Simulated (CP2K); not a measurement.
# doublet C4H9Cl+ at 5 levels

Wanted: a comparison of 5 runs (UHF/3-21G, PM3, GFN2-xTB, PM6, GFN1-xTB) of doublet C4H9Cl+. 

The calculation is run with CP2K 2026.2.

4 further runs of the same task are left out: 4 that didn't finish.

**1. The structure to begin with**

C4H9Cl+: 14 atoms, total charge +1, spin state doublet. As SMILES of the parent species, `CCCCCl`. The shape is that of a PBE0-D4/def2-TZVP optimisation. This is one conformer, not always the lowest. That shape belongs to the parent species and isn't relaxed for this state.

Bond lengths: C1–C2 1.518 Å, C2–C3 1.519 Å, C3–C4 1.510 Å, C4–Cl5 1.790 Å, C1–H6 1.094 Å, C1–H7 1.093 Å, C1–H8 1.092 Å, C2–H9 1.094 Å, C2–H10 1.096 Å, C3–H11 1.095 Å, C3–H12 1.098 Å, C4–H13 1.091 Å, C4–H14 1.089 Å. Some angles: C1–C2–C3 112.5°, C2–C3–C4 114.4°, C3–C4–Cl5 112.2°, C1–C2–H9 109.9°, C1–C2–H10 109.8°, C3–C2–H9 109.1°, C3–C2–H10 109.1°, C2–C1–H6 111.4°, C2–C1–H7 111.1°, C2–C1–H8 111.4°.

**2. A single-point energy at UHF/3-21G (run 1)**

Contents of job.inp:

```
&GLOBAL
    PROJECT_NAME job
    RUN_TYPE ENERGY
    PRINT_LEVEL MEDIUM
&END GLOBAL

&FORCE_EVAL
    METHOD Quickstep
    &DFT
        BASIS_SET_FILE_NAME ./3_21g.basis
        POTENTIAL_FILE_NAME POTENTIAL
        CHARGE 1
        MULTIPLICITY 2
        SPIN_POLARIZED T
        # Quickstep
        &QS
            METHOD GAPW
            EPS_DEFAULT 1.0E-10
        &END QS
        &MGRID
            CUTOFF 280
            REL_CUTOFF 50
            NGRIDS 4
        &END MGRID
        # isolated system
        &POISSON
            PERIODIC NONE
            POISSON_SOLVER MULTIPOLE
        &END POISSON
        &SCF
            SCF_GUESS ATOMIC
            EPS_SCF 1.0E-06
            MAX_SCF 40
            &OT
                MINIMIZER DIIS
                PRECONDITIONER FULL_ALL
            &END OT
            &OUTER_SCF
                EPS_SCF 1.0E-06
                MAX_SCF 5
            &END OUTER_SCF
        &END SCF
        &XC
            &XC_FUNCTIONAL NONE
            &END XC_FUNCTIONAL
            &HF
                FRACTION 1
                &SCREENING
                    EPS_SCHWARZ 1.0E-10
                &END SCREENING
                &MEMORY
                    MAX_MEMORY 1050
                &END MEMORY
            &END HF
        &END XC
        # extra output
        &PRINT
            &MOMENTS
                PERIODIC F
                REFERENCE COM
                MAX_MOMENT 1
            &END MOMENTS
            &MO_CUBES
                NLUMO 5
                NHOMO -1
                WRITE_CUBE F
            &END MO_CUBES
            &LOWDIN ON
            &END LOWDIN
            &HIRSHFELD OFF
            &END HIRSHFELD
        &END PRINT
    &END DFT
    &SUBSYS
        # vacuum box
        &CELL
            ABC 11.7 9.9 10.5
            PERIODIC NONE
        &END CELL
        &COORD
            C     -1.524400     0.759500     0.972100
            C     -0.619100     0.408500    -0.195200
            C      0.553200    -0.463500     0.220100
            C      1.473800    -0.851500    -0.912800
            Cl     2.323200     0.561500    -1.610000
            H     -1.939800    -0.138700     1.438100
            H     -0.976300     1.307300     1.743600
            H     -2.360800     1.385100     0.653500
            H     -0.238300     1.323100    -0.658700
            H     -1.195700    -0.111200    -0.969500
            H      1.135500     0.036600     1.001100
            H      0.177600    -1.396000     0.661200
            H      0.925600    -1.313600    -1.734800
            H      2.252500    -1.536300    -0.579900
        &END COORD
        &TOPOLOGY
            &CENTER_COORDINATES
            &END CENTER_COORDINATES
        &END TOPOLOGY
        &KIND C
            BASIS_SET 3-21G
            POTENTIAL ALL
            LEBEDEV_GRID 194
            RADIAL_GRID 100
        &END KIND
        &KIND Cl
            BASIS_SET 3-21G
            POTENTIAL ALL
            LEBEDEV_GRID 194
            RADIAL_GRID 100
        &END KIND
        &KIND H
            BASIS_SET 3-21G
            POTENTIAL ALL
            LEBEDEV_GRID 194
            RADIAL_GRID 100
        &END KIND
    &END SUBSYS
&END FORCE_EVAL
```

On the command line:

```bash
$ OMP_NUM_THREADS=1 cp2k.psmp -i job.inp -o job.out
```

The log of the run:

```text
CP2K| version string:                                       CP2K version 2026.2
[...]
 GLOBAL| Method name                                                        CP2K
[...]
 GLOBAL| Run type                                                         ENERGY
[...]
 DFT| Spin unrestricted (spin-polarized) Kohn-Sham calculation               UKS
 DFT| Multiplicity                                                             2
[...]
 DFT| Charge                                                                   1
[...]
 QS| Method:                                                                GAPW
[...]
 QS| Density cutoff [a.u.]:                                                140.0
[...]
 QS| Relative density cutoff [a.u.]:                                        25.0
[...]
                             - Atoms:                                         14
[...]
                             - Spherical basis functions:                     67
[...]
 Number of electrons:                                                         25
[...]
     1 OT DIIS     0.15E+00    2.0     0.17296567      -588.5277833395 -5.89E+02
[...]
    38 OT DIIS     0.15E+00    0.9     0.00000087      -612.7828791177  4.95E-05
  *** SCF run converged in    38 steps ***
[...]
  Overlap energy of the core charge distribution:               0.00000746604183
  Self energy of the core charge distribution:               -327.98767850273862
  Core Hamiltonian energy:                                   -287.75912065564205
  Hartree energy:                                             108.21793211624400
  Exchange-correlation energy:                                  0.00000000000000
  Hartree-Fock Exchange energy:                               -51.09299841407830
[...]
 HOMO - LUMO gap [eV] :    8.296230
 ENERGY| Total FORCE_EVAL ( QS ) energy [hartree]           -612.782879117681659
[...]
```

Run time: 1.8 min. Hardware: 1 thread of Intel Xeon Platinum 8259CL at 2.50GHz (Skylake/Cascade Lake), shared host; peak memory 0.66 GiB.

**3. The energy at PM3 (run 2)**

Contents of molecule.inp:

```
&GLOBAL
    PROJECT_NAME molecule
    RUN_TYPE ENERGY
    PRINT_LEVEL MEDIUM
&END GLOBAL

&FORCE_EVAL
    METHOD QUICKSTEP
    &DFT
        CHARGE 1
        MULTIPLICITY 2
        UNRESTRICTED_KOHN_SHAM T
        &QS
            METHOD PM3
            EPS_DEFAULT 1.0E-10
            &SE
                &COULOMB
                    CUTOFF [angstrom] 50
                    RC_RANGE [angstrom] 0
                &END COULOMB
                &EXCHANGE
                    CUTOFF [angstrom] 50
                    RC_RANGE [angstrom] 0
                &END EXCHANGE
            &END SE
        &END QS
        # isolated system
        &POISSON
            PERIODIC NONE
            POISSON_SOLVER ANALYTIC
        &END POISSON
        &SCF
            SCF_GUESS ATOMIC
            EPS_SCF 1.0E-07
            MAX_SCF 40
            &OT ON
                MINIMIZER CG
                PRECONDITIONER FULL_SINGLE_INVERSE
            &END OT
            &OUTER_SCF
                EPS_SCF 1.0E-07
                MAX_SCF 10
            &END OUTER_SCF
        &END SCF
        # extra output
        &PRINT
            &MOMENTS
                PERIODIC F
                REFERENCE COM
                MAX_MOMENT 1
            &END MOMENTS
            &MO_CUBES
                NLUMO 3
                NHOMO -1
                WRITE_CUBE F
            &END MO_CUBES
            &HIRSHFELD OFF
            &END HIRSHFELD
        &END PRINT
    &END DFT
    &SUBSYS
        &CELL
            ABC [angstrom] 20.7 18.9 19.5
            PERIODIC NONE
        &END CELL
        &COORD
            UNIT bohr
            C     -2.8806985     1.4352470     1.8370028
            C     -1.1699294     0.7719531    -0.3688745
            C      1.0453965    -0.8758881     0.4159287
            C      2.7850784    -1.6091018    -1.7249420
            Cl     4.3902117     1.0610812    -3.0424591
            H     -3.6656907    -0.2621050     2.7176151
            H     -1.8449396     2.4704390     3.2949265
            H     -4.4612654     2.6174597     1.2349360
            H     -0.4503217     2.5002966    -1.2447626
            H     -2.2595455    -0.2101375    -1.8320895
            H      2.1457840     0.0691640     1.8918048
            H      0.3356154    -2.6380577     1.2494869
            H      1.7491305    -2.4823442    -3.2782969
            H      4.2566081    -2.9031862    -1.0958522
        &END COORD
        &TOPOLOGY
            &CENTER_COORDINATES
            &END CENTER_COORDINATES
        &END TOPOLOGY
    &END SUBSYS
&END FORCE_EVAL
```

On the command line:

```bash
$ OMP_NUM_THREADS=1 cp2k.psmp -i molecule.inp -o molecule.out
```

The log of the run:

```text
CP2K| version string:                                       CP2K version 2026.2
[...]
 GLOBAL| Method name                                                        CP2K
[...]
 GLOBAL| Run type                                                         ENERGY
[...]
                             - Atoms:                                         14
[...]
                             - Spherical basis functions:                     29
[...]
 Number of electrons:                                                         16
[...]
     1 OT CG       0.80E-01    0.0     0.15796185       -27.3258231197 -2.73E+01
[...]
    18 OT CG       0.41E+00    0.0     0.00000007       -33.8177983766 -2.90E-12
  *** SCF run converged in    18 steps ***
  Core-core repulsion energy [eV]:                           2450.74029893506076
  Core Hamiltonian energy [eV]:                             -1325.05236290671905
  Two-electron integral energy [eV]:                        -4091.83405767504246
  Electronic energy [eV]:                                   -3370.96939174424006
  Total energy [eV]:                                         -920.22909280917941
  Atomic reference energy [eV]:                               929.00780244830344
  Heat of formation [kcal/mol]:                               202.44186957480539
[...]
 SE_DIPOLE| Moment [Debye]         -4.87176650       0.27983464       3.17521434
 SE_DIPOLE| Derivative [a.u.]       0.00000000       0.00000000       0.00000000
 *** WARNING in qs_scf_post_se.F:140 :: Printing of MO cube files not ***
 *** implemented for Semi-Empirical method.                           ***
 ENERGY| Total FORCE_EVAL ( QS ) energy [hartree]            -33.817798376595974
[...]
```

Wall time 3.9 s (1 thread of Intel Xeon Platinum 8259CL at 2.50GHz (Skylake/Cascade Lake), shared host); peak memory 0.19 GiB.

Run 3 isn't shown in full; the table further down has it.

**4. The energy at PM6 (run 4)**

Contents of calc.inp:

```
&FORCE_EVAL
   METHOD Quickstep
   &DFT
      CHARGE 1
      MULTIPLICITY 2
      UNRESTRICTED_KOHN_SHAM T
      &QS
         METHOD PM6
         EPS_DEFAULT 1.0E-10
         &SE
            &COULOMB
               CUTOFF [angstrom] 50
               RC_RANGE [angstrom] 0
            &END COULOMB
            &EXCHANGE
               CUTOFF [angstrom] 50
               RC_RANGE [angstrom] 0
            &END EXCHANGE
         &END SE
      &END QS
      &POISSON
         PERIODIC NONE
         POISSON_SOLVER ANALYTIC
      &END POISSON
      ! self-consistent field
      &SCF
         SCF_GUESS ATOMIC
         EPS_SCF 1.0E-07
         MAX_SCF 40
         &OT
            MINIMIZER CG
            PRECONDITIONER FULL_SINGLE_INVERSE
            LINESEARCH 3PNT
         &END OT
         &OUTER_SCF
            EPS_SCF 1.0E-07
            MAX_SCF 10
         &END OUTER_SCF
      &END SCF
      &PRINT
         &MOMENTS
            PERIODIC F
            REFERENCE COM
            MAX_MOMENT 1
         &END MOMENTS
         &MO_CUBES
            NLUMO 5
            NHOMO -1
            WRITE_CUBE F
         &END MO_CUBES
         &HIRSHFELD OFF
         &END HIRSHFELD
      &END PRINT
   &END DFT
   &SUBSYS
      &CELL
         ABC 12.7 10.9 11.5
         PERIODIC NONE
      &END CELL
      &COORD
         UNIT bohr
         C     -2.8806985     1.4352470     1.8370028
         C     -1.1699294     0.7719531    -0.3688745
         C      1.0453965    -0.8758881     0.4159287
         C      2.7850784    -1.6091018    -1.7249420
         Cl     4.3902117     1.0610812    -3.0424591
         H     -3.6656907    -0.2621050     2.7176151
         H     -1.8449396     2.4704390     3.2949265
         H     -4.4612654     2.6174597     1.2349360
         H     -0.4503217     2.5002966    -1.2447626
         H     -2.2595455    -0.2101375    -1.8320895
         H      2.1457840     0.0691640     1.8918048
         H      0.3356154    -2.6380577     1.2494869
         H      1.7491305    -2.4823442    -3.2782969
         H      4.2566081    -2.9031862    -1.0958522
      &END COORD
      &TOPOLOGY
         &CENTER_COORDINATES
         &END CENTER_COORDINATES
      &END TOPOLOGY
   &END SUBSYS
&END FORCE_EVAL
&GLOBAL
   PROJECT_NAME calc
   RUN_TYPE ENERGY
   PRINT_LEVEL MEDIUM
&END GLOBAL
```

On the command line:

```bash
$ OMP_NUM_THREADS=1 cp2k.psmp calc.inp > calc.out
```

The log of the run:

```text
CP2K| version string:                                       CP2K version 2026.2
[...]
 GLOBAL| Method name                                                        CP2K
[...]
 GLOBAL| Run type                                                         ENERGY
[...]
                             - Atoms:                                         14
[...]
                             - Spherical basis functions:                     34
[...]
 Number of electrons:                                                         16
[...]
     1 OT CG       0.64E-01    0.0     0.11652772       -24.9726970783 -2.50E+01
[...]
     5 OT CG       0.60E+00    0.0     0.00000008       -31.5040383152 -6.19E-12
  *** SCF run converged in     5 steps ***
  Core-core repulsion energy [eV]:                           2501.82488938363258
  Core Hamiltonian energy [eV]:                             -1329.42463358866462
  Two-electron integral energy [eV]:                        -4059.33747084066727
  Electronic energy [eV]:                                   -3359.09336900899825
  Total energy [eV]:                                         -857.26847962536544
  Atomic reference energy [eV]:                               866.17161544830333
  Heat of formation [kcal/mol]:                               205.31120576552090
[...]
 SE_DIPOLE| Moment [Debye]         -4.01310432       1.19200248       2.43956970
 SE_DIPOLE| Derivative [a.u.]       0.00000000       0.00000000       0.00000000
 *** WARNING in qs_scf_post_se.F:140 :: Printing of MO cube files not ***
 *** implemented for Semi-Empirical method.                           ***
 ENERGY| Total FORCE_EVAL ( QS ) energy [hartree]            -31.504038315155945
[...]
```

Run time: 4.5 s. Hardware: 1 thread of Intel Xeon Platinum 8259CL at 2.50GHz (Skylake/Cascade Lake), shared host; peak memory 0.19 GiB.

**5. The energy at GFN1-xTB (run 5)**

Contents of molecule.xyz:

```xyz
14

C     -1.524400     0.759500     0.972100
C     -0.619100     0.408500    -0.195200
C      0.553200    -0.463500     0.220100
C      1.473800    -0.851500    -0.912800
Cl     2.323200     0.561500    -1.610000
H     -1.939800    -0.138700     1.438100
H     -0.976300     1.307300     1.743600
H     -2.360800     1.385100     0.653500
H     -0.238300     1.323100    -0.658700
H     -1.195700    -0.111200    -0.969500
H      1.135500     0.036600     1.001100
H      0.177600    -1.396000     0.661200
H      0.925600    -1.313600    -1.734800
H      2.252500    -1.536300    -0.579900
```

Contents of qs.inp:

```
&GLOBAL
  PROJECT qs
  RUN_TYPE ENERGY
  PRINT_LEVEL MEDIUM
&END
&FORCE_EVAL
  METHOD Quickstep
  &DFT
    CHARGE 1
    MULTIPLICITY 2
    UNRESTRICTED_KOHN_SHAM T
    &QS
      METHOD XTB
      EPS_DEFAULT 1.0E-10
      &XTB
        GFN_TYPE 1
        CHECK_ATOMIC_CHARGES F
      &END
    &END
    &POISSON
      PERIODIC NONE
      POISSON_SOLVER ANALYTIC
    &END
    &SCF
      SCF_GUESS ATOMIC
      EPS_SCF 1.0E-07
      MAX_SCF 40
      &OT ON
        MINIMIZER CG
        PRECONDITIONER FULL_SINGLE_INVERSE
      &END
      &OUTER_SCF
        EPS_SCF 1.0E-07
        MAX_SCF 10
      &END
    &END
    &PRINT
      &MOMENTS
        PERIODIC F
        REFERENCE COM
        MAX_MOMENT 1
      &END
      &MO_CUBES
        NLUMO 3
        NHOMO -1
        WRITE_CUBE F
      &END
      &HIRSHFELD OFF
      &END
    &END
  &END
  &SUBSYS
    &CELL
      ABC [angstrom] 20.7 18.9 19.5
      PERIODIC NONE
    &END
    &TOPOLOGY
      COORD_FILE_NAME molecule.xyz
      COORD_FILE_FORMAT XYZ
      &CENTER_COORDINATES
      &END
    &END
  &END
&END
```

On the command line:

```bash
$ OMP_NUM_THREADS=1 cp2k.psmp qs.inp > qs.out
```

The log of the run:

```text
CP2K| version string:                                       CP2K version 2026.2
[...]
 GLOBAL| Method name                                                        CP2K
[...]
 GLOBAL| Run type                                                         ENERGY
[...]
                             - Atoms:                                         14
[...]
                             - Spherical basis functions:                     43
[...]
 Number of electrons:                                                         16
[...]
     1 OT CG       0.80E-01    0.1     0.01695824       -16.9883047883 -1.70E+01
[...]
    10 OT CG       0.18E+00    0.0     0.00000008       -17.0202515998 -1.22E-12
  *** SCF run converged in    10 steps ***
[...]
 TB_DIPOLE| Moment [Debye]         -0.81041052      -1.02261702       0.58538328
 TB_DIPOLE| Derivative [a.u.]       0.00000000       0.00000000       0.00000000
[...]
 ENERGY| Total FORCE_EVAL ( QS ) energy [hartree]            -17.020251599826494
[...]
```

Run time: 2.6 s. Hardware: 1 thread of Intel Xeon Platinum 8259CL at 2.50GHz (Skylake/Cascade Lake), shared host; peak memory 0.2 GiB.

**6. All runs side by side**

```
run      level  scheme  SCF convergence threshold  energy (Eh)  HOMO energy (eV)  wall time
  1  UHF/3-21G    GAPW                      1e-06  -612.782879            -17.01    1.8 min
  2        PM3       –                      1e-07   -33.817798                 –      3.9 s
  3   GFN2-xTB       –                      1e-06   -17.195629            -16.57      1.1 s
  4        PM6       –                      1e-07   -31.504038                 –      4.5 s
  5   GFN1-xTB       –                      1e-07   -17.020252            -17.81      2.6 s
```

**7. What came out**

| quantity | value |
| --- | --- |
| run 5: total energy | -17.02025 Eh |
| run 5: HOMO energy (highest over α and β) | -17.81 eV |
| run 5: dispersion energy | -12.70 kJ/mol |

**Reading.** Force-field and semi-empirical energies have zeros of their own, so their totals don't compare. All runs together took 2 min, the longest 1.8 min.
